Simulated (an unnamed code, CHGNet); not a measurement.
For antifluorite Na2Se, the machine-learned potential CHGNet-r²SCAN (trained on r²SCAN data) gives:

```
Property                        Value
---------------------  --------------
lattice constant a            6.770 Å
enthalpy of formation  -1.247 eV/atom
```

**Question.** What does HSE06 in the unnamed code (PAW) give for the same quantities?

**Answer.** 
- lattice constant a: 6.801 Å (grows by 0.5 %)
- formation enthalpy: -1.184 eV/atom (moves by +0.063 eV/atom)

Changes are worked out from the printed values.

Unless a cell is named, each level is at its own relaxed cell (CHGNet-r²SCAN 25.86, HSE06 26.21 Å³/atom).

The unnamed code's density-functional and Hartree–Fock values are scalar-relativistic unless marked +SOC, with PAW data made under PBE.

The unnamed code is a first-principles code.
